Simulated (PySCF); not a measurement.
## Proton affinity of `CC1=CCC1` (C5H8), site by site

System: `CC1=CCC1` (C5H8). Numbering: `[CH3:1][C:2]1=[CH:3][CH2:4][CH2:5]1`

Computed at ωB97X-D3(BJ)/def2-TZVP // PBE0-D3(BJ)/def2-SVP with PySCF (density fitting, grid level 2). Thermal corrections: PBE0-D3(BJ)/def2-SVP frequencies, unscaled, ideal gas at 298.15 K and 1 bar, quasi-RRHO entropy.

```
              site     product  PA / eV  GB / eV
C3 (alkene carbon)  C[C+]1CCC1     8.67     8.37
```

PA is −ΔH and GB is −ΔG of B + H⁺ → BH⁺ in the gas phase. Sites whose products fell apart, merged with another or lost in a GFN2-xTB screen aren't listed.

In toluene the product from C3 is solvated 1.43 eV more strongly than the parent (electrostatics only).

Measured values (NIST Chemistry WebBook, evaluated or the median of agreeing entries): proton affinity (−ΔH) 842 kJ/mol (computed 836, difference -5); gas-phase basicity (−ΔG) 807 kJ/mol (computed 807, difference 0).

Known limits: protonation at a multiple bond is drawn as the open cation; a hydrogen-bridged form may lie lower, and the ion may have rearranged by a hydride shift.

Structures, frequencies and single points took 12 min of wall time on 1 thread of Arm Neoverse V2 (shared host), launched as `OMP_NUM_THREADS=1 python redox_run.py task.json out`.

Differences come from unrounded values, so a last digit can differ from that of the printed terms.
